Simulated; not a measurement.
Input:

Input:
```yaml
crystal:
  periodic: [false, false, false]
  atoms:
    - {symbol: C, position_ang: [1.06627807, 0.21344203, 0.00756633]}
    - {symbol: N, position_ang: [-0.05466522, -0.03969664, -0.02175824]}
    - {symbol: H, position_ang: [-1.06554566, -0.14346884, 0.00004076]}
basis:
  gaussian:
    orbitals: def2-TZVP
hamiltonian:
  xc: b3lyp
  dispersion: d3bj
total_charge: -1
magnetization: {spin_polarized: true, initial_magnetization: 1}
relax: {f_tol: 0.002, max_steps: 150}
```

Task: Predict the final energy.

Result: -93.40258 Eh (B3LYP-D3(BJ)/def2-TZVP). The basis has 68 functions. The doublet HNC⁻ anion does not stay intact during the relaxation: the N–H bond breaks, and the energy is that of a loosely bound CN⁻···H complex.
